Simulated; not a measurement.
Input (B3LYP-D3(BJ)/def2-TZVP):

Input:
```yaml
crystal:
  periodic: [false, false, false]
  atoms:
    - {symbol: C, position_ang: [0.01393878, 0.00076022, -0.01273807]}
    - {symbol: F, position_ang: [0.77015832, 0.75953255, 0.74872667]}
    - {symbol: F, position_ang: [-0.76323752, -0.74175816, 0.74337848]}
    - {symbol: F, position_ang: [-0.72586593, 0.75907491, -0.78984317]}
    - {symbol: F, position_ang: [0.77515062, -0.77380419, -0.75261578]}
basis:
  gaussian:
    orbitals: def2-TZVP
hamiltonian:
  xc: b3lyp
  dispersion: d3bj
relax: {f_tol: 0.002, max_steps: 150}
```

End of the output:

```
mean field evaluation 4: about -11910.0177 eV, gradient 8.8e-1 eV
mean field evaluation 8: about -11910.0529 eV, gradient 2.0e-3 eV
mean field -11910.05290865 eV, -437.6863714692 hartree, gradient 1.2e-5 eV, S^2 0.000000; 0 other end points of the search recorded, 0 dependent functions left out
the calculation of the forces begins
reference -11910.05304558 eV, -437.6863765011 hartree; 21, 21 occupied and 134, 134 virtual orbitals, 804 factors
relax step   1: F+E_penalty+E_count = -11910.13560145 eV  Δ(F+E_penalty+E_count) = +0.000e0 eV  max|allowed force component| = 4.203e-1 eV/Å  Δτ_max = 0.0000 Å  (22 SCF iters, accepted)
these checks for a lower state are left out or cut short: starts, cluster_reference, orbital_swaps, neighbouring_geometries, increment
integrals: 0.05 GiB planned
804 factors; their error is unknown
mean field: 0.57 GiB planned
mean field evaluation 16: about -11910.0671 eV, gradient 3.3e-1 eV
mean field -11910.06715010 eV, -437.6868948326 hartree, gradient 1.3e-5 eV, S^2 0.000000; 0 other end points of the search recorded, 0 dependent functions left out
the calculation of the forces begins
reference -11910.06728717 eV, -437.6868998699 hartree; 21, 21 occupied and 134, 134 virtual orbitals, 804 factors
relax step   2: F+E_penalty+E_count = -11910.14975455 eV  Δ(F+E_penalty+E_count) = -1.415e-2 eV  max|allowed force component| = 1.581e-1 eV/Å  Δτ_max = 0.0074 Å  (28 SCF iters, accepted)
these checks for a lower state are left out or cut short: starts, cluster_reference, orbital_swaps, neighbouring_geometries, increment
integrals: 0.05 GiB planned
804 factors; their error is unknown
mean field: 0.57 GiB planned
mean field -11910.06959783 eV, -437.6869847852 hartree, gradient 1.3e-5 eV, S^2 0.000000; 0 other end points of the search recorded, 0 dependent functions left out
the calculation of the forces begins
reference -11910.06973500 eV, -437.6869898260 hartree; 21, 21 occupied and 134, 134 virtual orbitals, 804 factors
relax step   3: F+E_penalty+E_count = -11910.15214734 eV  Δ(F+E_penalty+E_count) = -2.393e-3 eV  max|allowed force component| = 4.443e-3 eV/Å  Δτ_max = 0.0045 Å  (28 SCF iters, accepted)
these checks for a lower state are left out or cut short: starts, cluster_reference, orbital_swaps, neighbouring_geometries, increment
integrals: 0.05 GiB planned
804 factors; their error is unknown
mean field: 0.57 GiB planned
mean field evaluation 32: about -11910.0696 eV, gradient 4.7e-3 eV
mean field -11910.06960080 eV, -437.6869848944 hartree, gradient 1.3e-5 eV, S^2 0.000000; 0 other end points of the search recorded, 0 dependent functions left out
the calculation of the forces begins
reference -11910.06973797 eV, -437.6869899353 hartree; 21, 21 occupied and 134, 134 virtual orbitals, 804 factors
relax step   4: F+E_penalty+E_count = -11910.15214888 eV  Δ(F+E_penalty+E_count) = -1.544e-6 eV  max|allowed force component| = 8.678e-6 eV/Å  Δτ_max = 0.0001 Å  (29 SCF iters, accepted)
integrals: 0.05 GiB planned
804 factors; their error is unknown
mean field: 0.57 GiB planned
mean field -11910.06960080 eV, -437.6869848944 hartree, gradient 1.3e-5 eV, S^2 0.000000; 1 other end points of the search recorded, 0 dependent functions left out
the calculation of the forces begins
reference -11910.06973797 eV, -437.6869899353 hartree; 21, 21 occupied and 134, 134 virtual orbitals, 804 factors
Total energy: -11910.15228605 eV, -437.6900235212 hartree
Atom 0 at     0.014029     0.000761    -0.012618 Å, force    -0.000001     0.000000    -0.000002 eV/Å
Atom 1 at     0.776950     0.766425     0.755540 Å, force     0.000002     0.000009    -0.000001 eV/Å
Atom 2 at    -0.770234    -0.748547     0.750156 Å, force    -0.000002    -0.000007    -0.000002 eV/Å
Atom 3 at    -0.732641     0.766094    -0.796906 Å, force     0.000001     0.000005     0.000003 eV/Å
Atom 4 at     0.782041    -0.780927    -0.759264 Å, force    -0.000000    -0.000006     0.000002 eV/Å
Dipole moment:     0.000000    -0.000000     0.000000 e Å
```
